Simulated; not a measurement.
```yaml
crystal:
  periodic: [false, false, false]
  atoms:
    - {symbol: N, position_ang: [-0.646112, 1.095357, -0.224203]}
    - {symbol: C, position_ang: [0.152107, -0.103286, -0.199878]}
    - {symbol: N, position_ang: [0.015260, -0.674264, 1.115321]}
    - {symbol: O, position_ang: [1.454424, 0.237824, -0.576238]}
    - {symbol: O, position_ang: [-0.201027, -1.081534, -1.133878]}
    - {symbol: H, position_ang: [-0.721017, 1.416469, -1.181738]}
    - {symbol: H, position_ang: [-1.577159, 0.900611, 0.121956]}
    - {symbol: H, position_ang: [0.704748, -1.407963, 1.224355]}
    - {symbol: H, position_ang: [0.184713, 0.031730, 1.820630]}
    - {symbol: H, position_ang: [1.617107, 1.112186, -0.210331]}
    - {symbol: H, position_ang: [-0.917544, -1.584128, -0.735296]}
basis:
  gaussian: {orbitals: cc-pVTZ}
hamiltonian: {xc: {name: RPBE}}
output: {forces: true}
```

```sh
$ dft run in.yaml --threads 4 --pin off --events-out ev --progress --plain --max-ram 10444MiB
```

It prints (some lines left out):

```
Functional definition: RPBE
1208 factors; their error is unknown
mean field evaluation 1: about -8196.5978 eV, gradient 9.5e1 eV
mean field evaluation 2: about -8165.5650 eV, gradient 1.5e2 eV
mean field evaluation 4: about -8211.7551 eV, gradient 1.0e1 eV
mean field evaluation 8: about -8211.9365 eV, gradient 1.4e-1 eV
mean field evaluation 16: about -8211.9024 eV, gradient 3.6e-4 eV
mean field -8211.90235410 eV, -301.7818452860 hartree, gradient 1.1e-5 eV, S^2 0.000000; 0 other end points of the search recorded, 0 dependent functions left out
reference -8211.90238744 eV, -301.7818465110 hartree; 21, 21 occupied and 213, 213 virtual orbitals, 1208 factors
Total energy: -8211.90238744 eV, -301.7818465110 hartree
Atom 0 at    -0.646112     1.095357    -0.224203 Å, force    -0.105732     0.747683     0.277600 eV/Å
Atom 1 at     0.152107    -0.103286    -0.199878 Å, force    -0.148931     0.100008     0.205617 eV/Å
Atom 2 at     0.015260    -0.674264     1.115321 Å, force    -0.484688    -0.351318     0.537501 eV/Å
Atom 3 at     1.454424     0.237824    -0.576238 Å, force     0.955334    -0.190041    -0.545577 eV/Å
Atom 4 at    -0.201027    -1.081534    -1.133878 Å, force     0.138703    -0.544437    -0.964801 eV/Å
Atom 5 at    -0.721017     1.416469    -1.181738 Å, force    -0.066146     0.096812    -0.328356 eV/Å
Atom 6 at    -1.577159     0.900611     0.121956 Å, force    -0.360122    -0.050129     0.081107 eV/Å
Atom 7 at     0.704748    -1.407963     1.224355 Å, force     0.258128    -0.225703     0.063334 eV/Å
Atom 8 at     0.184713     0.031730     1.820630 Å, force     0.098863     0.225478     0.279541 eV/Å
Atom 9 at     1.617107     1.112186    -0.210331 Å, force     0.064976     0.424813     0.187499 eV/Å
Atom 10 at    -0.917544    -1.584128    -0.735296 Å, force    -0.350384    -0.233165     0.206534 eV/Å
Dipole moment:    -0.232870     0.156308     0.321455 e Å
```

It took 1.8 s on 4 threads of an Arm Neoverse V2 on a shared host, with 0.45 GiB of host memory at the peak.
